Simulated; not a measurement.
**Question.** Name a neutral molecule of C, F, N, O and H with HOMO–LUMO gap (PBE0/def2-TZVPP) between 9.25 and 9.55 eV and size of the dipole moment (ωB97M-V/def2-TZVPP) between 0.35 and 0.65 D (PBE0-D4/def2-TZVP geometry).

**Answer.** `N=C(O)F` (9.40 eV, 0.52 D). Other molecules can fit too; these were computed, each in one conformer that needn't be the lowest.

Wall times of runs on this molecule (6 atoms): PBE0-D4/def2-TZVPP single point, 1.2 s; PBE0-D4/def2-TZVP vibrational analysis, 36 s. They ran on 2 threads of Arm Neoverse V2. The hosts were shared, and the program was a development build.
